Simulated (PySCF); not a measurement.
Compound: isoxazole, C₃H₃NO.
Atom-mapped SMILES: `[cH:1]1[cH:2][n:3][o:4][cH:5]1`

Structure used (PBE0-D3(BJ)/def2-SVP), in Å, numbered top down from 1:
```
atom  x, y, z in Å
C1     0.7500   -0.2081    0.1030
C2    -0.4482   -0.9240    0.3726
N3    -1.5099   -0.2278    0.0610
O4    -1.0484    0.9587   -0.4197
C5     0.2840    0.9699   -0.3952
H6     1.7797   -0.5190    0.2542
H7    -0.5706   -1.9258    0.7843
H8     0.7636    1.8760   -0.7601
```

A calculation gives these core lines: C 1s: 291.22 (area 1), 291.93 (area 1), 292.58 (area 1) eV; N 1s: 406.27 eV; O 1s: 540.69 eV.

Method used: PySCF, delta-SCF UKS SCAN, pcX-2 on the ionised atom, pcseg-1 elsewhere, spin-free X2C. Geometry: PBE0-D3(BJ)/def2-SVP; no solvent, vibrations or thermal averaging.

Assign the C 1s lines to atoms.

291.22 eV: C1 (aromatic CH carbon); 291.93 eV: C2 (aromatic CH next to a ring nitrogen); 292.58 eV: C5 (aromatic CH next to a ring oxygen). Lowest listed C 1s: C1, bonded to 2 C (aromatic in the SMILES) and H. Highest, 1.36 eV above it: C5, bonded to O (aromatic in the SMILES), C (aromatic in the SMILES) and H. The widest gap between neighbouring values is 0.71 eV, between 291.22 and 291.93 eV. Summing the Pauling electronegativity differences to the bonded atoms, each weighted by its formal bond order, gives -0.35 for the lowest site and +0.99 for the highest; no listed site has a larger sum than the highest.

Bonded neighbours of each site: C1: 2 C (aromatic in the SMILES) and H; C2: N (aromatic in the SMILES), C (aromatic in the SMILES) and H; N3: O (aromatic in the SMILES) and C (aromatic in the SMILES); O4: N (aromatic in the SMILES) and C (aromatic in the SMILES); C5: O (aromatic in the SMILES), C (aromatic in the SMILES) and H.

Which photon energy gives electrons from C 1s of C5 a kinetic energy of 20 eV, and what is their de Broglie wavelength?

hν = 292.58 + 20 = 312.58 eV, recoil neglected; λ = 12.264 Å/√(E/eV) = 2.74 Å.

The run took 20 s of wall time on one thread, x86-64 server, no GPU, on a shared host.
